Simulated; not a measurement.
**A basis-limit estimate, worked out**

The pair of OH⁻ (SMILES [OH-], atoms 1–2) and OCS (SMILES O=C=S, atoms 3–5), both closed shells, in one local arrangement (a lower one may exist), relaxed at PBE0-D4/def2-TZVPD:

O1  (0.272, 0.320, -2.128)
H2  (-0.449, -0.240, -2.432)
O3  (-0.266, -0.344, 2.748)
C4  (0.080, -0.017, 1.672)
S5  (0.363, 0.282, 0.139)
(Å)

Both fragments are computed in the basis of the whole pair.

Program: an electronic-structure code. Basis: def2-TZVPPD and def2-QZVPPD. Cores are frozen in the correlated methods.

Energies in eV:

| quantity | pair | first fragment | second fragment |
| --- | --- | --- | --- |
| Hartree–Fock, triple zeta (X = 3) | -15939.57687 | -2052.15615 | -13886.88943 |
| Hartree–Fock, quadruple zeta (X = 4) | -15940.06826 | -2052.23045 | -13887.29749 |
| MP2 correlation, X = 3 | -22.95015 | -7.75453 | -15.00753 |
| MP2 correlation, X = 4 | -24.61704 | -8.29194 | -16.08539 |
| CCSD(T) correlation, X = 3 | -24.08448 | -7.95534 | -15.94715 |

Task: Work out the interaction energy at the basis limit: extrapolate Hartree–Fock as E(X) = E∞ + A exp(−7.88 √X) and the MP2 correlation as E(X) = E∞ + B X^−2.97 (the exponents that Neese and Valeev fitted for def2-TZVPP and QZVPP, reused here for the diffuse sets), then add CCSD(T) − MP2 in triple zeta.

Result: Each step is linear, so take the differences first (pair − first fragment − second fragment): Hartree–Fock -0.53129 (X = 3) and -0.54032 (X = 4); MP2 correlation -0.18809 and -0.23971; CCSD(T) correlation -0.18199.
Two points give E∞ = E(4) + w [E(4) − E(3)], with w = 1/(exp(7.88 (2 − √3)) − 1) = 0.1377 for Hartree–Fock and w = 1/((4/3)^2.97 − 1) = 0.7407 for the correlation.
Hartree–Fock: -0.54032 + 0.1377 × (-0.00903) = -0.5416 eV.
MP2 correlation: -0.23971 + 0.7407 × (-0.05162) = -0.2779 eV.
CCSD(T) − MP2: -0.18199 − (-0.18809) = 0.0061 eV.
Sum: -0.5416 + (-0.2779) + 0.0061 = -0.8134 eV, or -18.76 kcal/mol. Plain CCSD(T) in triple zeta gives -0.7133 eV, so the larger basis shifts the result by -0.1001 eV.

The T1 diagnostic stays at or below 0.026.

For scale, one of the runs: CCSD(T)/def2-TZVPPD, 185 basis functions, launched by `dft run in.yaml --threads 2 --pin off --events-out ev --progress --plain --max-ram 5222MiB`. Hardware: 2 CPU threads of an Intel Xeon Platinum 8375C, shared host. Wall time 31 s; peak host memory 1.9 GiB.
